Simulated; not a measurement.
Job for the program: R-BHLYP/def2-TZVPPD on CH4O (SMILES CO). Files ending in .json are basis or fitting sets from the Basis Set Exchange.

Input:
```yaml
crystal:
  periodic: [false, false, false]
  atoms:
    - {symbol: C, position_ang: [0.38733270, -0.58090090, 0.42494774]}
    - {symbol: O, position_ang: [0.26263912, 0.75478116, 0.90939438]}
    - {symbol: H, position_ang: [-0.26976574, -0.76405044, -0.43107691]}
    - {symbol: H, position_ang: [0.09220578, -1.23806904, 1.24027692]}
    - {symbol: H, position_ang: [1.41819412, -0.81699190, 0.14291592]}
    - {symbol: H, position_ang: [0.53956317, 1.36427123, 0.21838249]}
basis:
  gaussian:
    orbitals: def2-TZVPPD.json
hamiltonian:
  xc: {name: BHLYP}
scf: {lower_state_search: off}
```

The head of its log:

```
WARN dft: RAYON_NUM_THREADS=2 ignored (pool sized by the plan → 2); use --threads N
Functional definition: BHLYP
these checks for a lower state are left out or cut short: stability, starts, cluster_reference, orbital_swaps, neighbouring_geometries, increment
integrals: 0.03 GiB planned
672 factors; their error is unknown
mean field: 0.44 GiB planned
mean field evaluation 1: about -3145.3356 eV, gradient 4.2e1 eV
mean field evaluation 2: about -3144.9553 eV, gradient 4.6e1 eV
```

Give the final energy of this run.

-115.7085 hartree.
